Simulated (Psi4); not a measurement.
# LiCl (SMILES [Li][Cl]) at B2PLYP/def2-TZVP (Cholesky decomposition, density fitting for correlation, cholesky tolerance 0.001, sweep point 6)

Aim: the vertical singlet–triplet gap of LiCl at B2PLYP/def2-TZVP (Cholesky decomposition, density fitting for correlation, cholesky tolerance 0.001, sweep point 6), from 2 runs. 

The results are computed with Psi4 1.11.

2 further runs of the same task are left out: 2 set aside as unsound or not needed.

### Step 1. The system as given

The species is LiCl (2 atoms), meant as a singlet with charge 0. SMILES: `[Li][Cl]`. The coordinates come from a PBE0-D4/def2-TZVP relaxation.

Bond lengths: Li1–Cl2 2.014 Å.

### Step 2. A single-point energy at B2PLYP/def2-TZVP (Cholesky decomposition, density fitting for correlation, cholesky tolerance 0.001, sweep point 6)

Contents of input.inp:

```
memory 1.6 GB

molecule {
  0 1
  Li     1.61960867    -0.57846406     0.81409401
  Cl    -1.61960867     0.57846406    -0.81409401
  units au
  symmetry c1
}

set basis def2-TZVP
set reference rks
set puream true
set scf_type cd
set dft_radial_points 99
set dft_spherical_points 590
set num_frozen_docc 5
set cholesky_tolerance 0.001

energy("b2plyp")
print_variables()
```

Run with:

```sh
$ psi4 -i input.inp -o input.out -n 1
```

input.out:

```text
[...]
  Running in c1 symmetry.
[...]
  Nuclear repulsion =   13.401573309362261
[...]
  Multiplicity = 1
[...]
  Nalpha       = 10
  Nbeta        = 10
[...]
    Number of basis functions: 51
[...]
   @RKS iter   1:  -467.53542143727310   -3.08690e-01   7.38699e-03 DIIS/ADIIS
[...]
   @RKS iter   7:  -467.59785524755432   -3.90526e-09   2.26452e-07 DIIS
[...]
    Orbital Energies [Eh]
    ---------------------
    Doubly Occupied:
       1A   -102.801813     2A     -9.808587     3A     -7.444658
       4A     -7.444255     5A     -7.444247     6A     -2.221977
       7A     -0.820554     8A     -0.329716     9A     -0.303823
      10A     -0.303823
[...]
  @RKS Final Energy:  -467.59785524755432
   => Energetics <=
    Nuclear Repulsion Energy =             13.4015733093622611
    One-Electron Energy =                -673.8782068886713432
    Two-Electron Energy =                 207.2795374484498154
    DFT Exchange-Correlation Energy =     -14.4007591166949940
    Empirical Dispersion Energy =           0.0000000000000000
    VV10 Nonlocal Energy =                  0.0000000000000000
    Total Energy =                       -467.5978552475543211
[...]
 Multipole Moments:
 ------------------------------------------------------------------------------------
     Multipole            Electronic (a.u.)      Nuclear  (a.u.)        Total (a.u.)
 ------------------------------------------------------------------------------------
 L = 1.  Multiply by 2.5417464519 to convert [e a0] to [Debye]
 Dipole X            :         -0.0000000            0.0000000           -0.0000000
 Dipole Y            :         -0.0000000           -0.0000000           -0.0000000
 Dipole Z            :          4.0988763           -1.3020944            2.7967819
 Magnitude           :                                                    2.7967819
[...]
```

Run time: 4.5 s. Hardware: 1 thread of Intel Xeon at 2.70GHz, shared host; peak memory 0.35 GiB.

### Step 3. The triplet

Contents of calc.inp:

```
memory 1600 mb

molecule m {
  0 3
  Li     1.61960867    -0.57846406     0.81409401
  Cl    -1.61960867     0.57846406    -0.81409401
  units bohr
  symmetry c1
}

set basis def2-TZVP
set reference uks
set puream true
set scf_type cd
set dft_radial_points 99
set dft_spherical_points 590
set num_frozen_docc 5
set cholesky_tolerance 0.001
set maxiter 100

energy_value, wavefunction = energy("b2plyp", return_wfn=True)
print_variables()
```

Run with:

```sh
$ psi4 calc.inp calc.out -n 1
```

calc.out:

```text
[...]
  Running in c1 symmetry.
[...]
  Nuclear repulsion =   13.401573309362261
[...]
  Multiplicity = 3
[...]
  Nalpha       = 11
  Nbeta        = 9
[...]
    Number of basis functions: 51
[...]
   @UKS iter   1:  -467.40920214042814   -1.82470e-01   3.55406e-03 ADIIS/DIIS
[...]
   @UKS iter   7:  -467.41781520382000   -2.09055e-08   2.62473e-07 DIIS
[...]
   @S^2 Observed:                2.005287341E+00
[...]
    Orbital Energies [Eh]
    ---------------------
    Alpha Occupied:
       1A   -103.033784     2A    -10.037846     3A     -7.691471
       4A     -7.668573     5A     -7.667968     6A     -2.208158
       7A     -1.049399     8A     -0.553546     9A     -0.512363
      10A     -0.490204    11A     -0.132143
    Alpha Virtual:
      12A      0.019613    13A      0.025424    14A      0.052878
      15A      0.126296    16A      0.312488    17A      0.335528
      18A      0.364705    19A      0.380430    20A      0.384966
      21A      0.385081    22A      0.403124    23A      0.412976
      24A      0.578137    25A      0.589022    26A      0.669767
[...]
  @UKS Final Energy:  -467.41781520382000
   => Energetics <=
    Nuclear Repulsion Energy =             13.4015733093622611
    One-Electron Energy =                -670.2020578589686011
    Two-Electron Energy =                 203.7094250338248855
    DFT Exchange-Correlation Energy =     -14.3267556880385172
    Empirical Dispersion Energy =           0.0000000000000000
    VV10 Nonlocal Energy =                  0.0000000000000000
    Total Energy =                       -467.4178152038199983
[...]
 Multipole Moments:
 ------------------------------------------------------------------------------------
     Multipole            Electronic (a.u.)      Nuclear  (a.u.)        Total (a.u.)
 ------------------------------------------------------------------------------------
 L = 1.  Multiply by 2.5417464519 to convert [e a0] to [Debye]
 Dipole X            :          0.0000000            0.0000000            0.0000000
 Dipole Y            :         -0.0000000           -0.0000000           -0.0000000
 Dipole Z            :         -0.2327903           -1.3020944           -1.5348847
 Magnitude           :                                                    1.5348847
[...]
```

Wall time 6.3 s (1 thread of Intel Xeon at 2.70GHz, shared host); peak memory 0.35 GiB.

### Step 4. What came out

At B2PLYP/def2-TZVP (Cholesky decomposition, density fitting for correlation, cholesky tolerance 0.001, sweep point 6), 5 core orbitals frozen:

```
                                                         quantity          value
                                            singlet: total energy  -467.67142 Eh
                       singlet: HOMO energy (SCF part's orbitals)       -8.27 eV
                       singlet: LUMO energy (SCF part's orbitals)       -1.00 eV
                     singlet: HOMO–LUMO gap (SCF part's orbitals)        7.26 eV
                                            triplet: total energy  -467.47951 Eh
triplet: HOMO energy (SCF part's orbitals) (highest over α and β)       -3.60 eV
                                                    triplet: ⟨S²⟩          2.005
                 vertical energy of the triplet above the singlet       5.222 eV
```

What this shows: At this shape the triplet lies 5.22 eV (504 kJ/mol) above the singlet.
